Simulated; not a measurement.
in.yaml

```yaml
crystal:
  periodic: [false, false, false]
  atoms:
    - {symbol: O, position_ang: [-1.218276, -0.027457, 0.000000]}
    - {symbol: H, position_ang: [-1.467586, 0.899119, 0.000000]}
    - {symbol: H, position_ang: [0.301724, -0.027457, 0.000000]}
    - {symbol: O, position_ang: [1.291724, -0.027457, 0.000000]}
basis:
  gaussian: {orbitals: cc-pVDZ}
magnetization: {spin_polarized: true, initial_magnetization: 2}
hamiltonian: {xc: {name: PBE}}
correlation: {method: rpa, electrons: outside_noble_gas}
```

```sh
$ dft run in.yaml --threads 1 --pin off --events-out ev --progress --plain --max-ram 2393MiB
```

Output:

```
343 factors; integrals over basis functions are off by at most 1.5e-3 eV
mean field evaluation 1: about -4108.7846 eV, gradient 4.3e1 eV
mean field evaluation 2: about -4108.7816 eV, gradient 4.3e1 eV
mean field evaluation 4: about -4101.6340 eV, gradient 4.9e1 eV
mean field evaluation 8: about -4117.3068 eV, gradient 1.6e-1 eV
mean field evaluation 16: about -4116.9710 eV, gradient 5.7e0 eV
mean field evaluation 32: about -4116.8984 eV, gradient 3.9e-1 eV
mean field evaluation 64: about -4117.2939 eV, gradient 8.0e-1 eV
mean field evaluation 96: about -4117.3076 eV, gradient 3.7e-2 eV
mean field evaluation 128: about -4117.2909 eV, gradient 5.8e-1 eV
mean field -4117.30828564 eV, -151.3082886853 hartree, gradient 3.2e-6 eV, S^2 2.002950; 10 other end points of the search recorded, 0 dependent functions left out
2 core orbitals not correlated: weight in the atoms' cores, before any rotation towards them, 1.000 or more for the frozen orbitals, at most 0.000 for the correlated occupied ones
reference -4100.88619407 eV, -150.7047879514 hartree; 8, 6 occupied and 28, 30 virtual orbitals, 343 factors
Total energy: -4116.67494410 eV, -151.2850138130 hartree
```

Ran on 1 thread of Arm Neoverse V2, shared host: 5.5 s wall, 0.14 GiB peak host memory.
